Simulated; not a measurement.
One elementary step

Start structure (SiNH7O, closed shell), relaxed at PBE0-D4/def2-TZVP:

```
10
angstrom
Si 0.1145 0.6984 0.6001
H 1.3477 -0.1332 0.6281
H -0.0854 1.4273 -0.6703
H -1.0707 -0.0886 1.0348
O 0.3195 1.9491 1.6830
H -0.1768 -2.1270 -0.8793
N -0.2371 -1.1971 -1.2755
H 0.4679 1.7086 2.5977
H -1.1445 -1.1101 -1.7166
H 0.4648 -1.1274 -2.0021
```

The step: SiH₄O ([OH][SiH3]) + NH₃ → SiNH₅O ([NH2][SiH2][OH]) + H₂; bonds formed: Si1–N7, H2–H6; bonds broken: Si1–H2, H6–N7. Program: an electronic-structure code. Basis: def2-TZVPP and def2-QZVPP. Cores are frozen in the correlated methods. Extrapolation: Hartree–Fock as exp(−7.88 √X), correlation as X^−2.97. Energies below are by CCSD(T) at an estimated basis limit (MP2 extrapolated from triple and quadruple zeta, plus CCSD(T) − MP2 in triple zeta).

Problem. What are the electronic barrier and the energy of the step, from the start structure to the end structure? (To be estimated.)

Solution. The calculation gives: Barrier 174.3 kJ/mol; step energy -35.5 kJ/mol (downhill); reverse barrier, their difference, 209.8 kJ/mol. Barrier and step energy count from the start structure, the reverse barrier from the end structure.

The saddle point: One imaginary mode of 1290i cm⁻¹.
```csv
pair,start (Å),saddle (Å),end (Å)
Si1–N7,2.69,1.87,1.71
H2–H6,2.93,1.18,0.75
Si1–H2,1.49,1.92,4.03
H6–N7,1.01,1.19,2.84
```

Zero-point energy (harmonic, PBE0-D4): ZPE is 199.5 kJ/mol at the start and 190.4 kJ/mol at the saddle, so the barrier goes from 174.3 to 165.3 kJ/mol.

The T1 diagnostic stays at or below 0.012.

Labels in which every atom is bracketed show which atoms are joined, not bond orders.

For scale, one of the runs: CCSD(T)/def2-TZVPP, 202 basis functions (an equivalent command: `dft run in.yaml --threads 2`). Hardware: 2 CPU threads, shared host. Wall time 31 s; peak host memory 2.7 GiB.
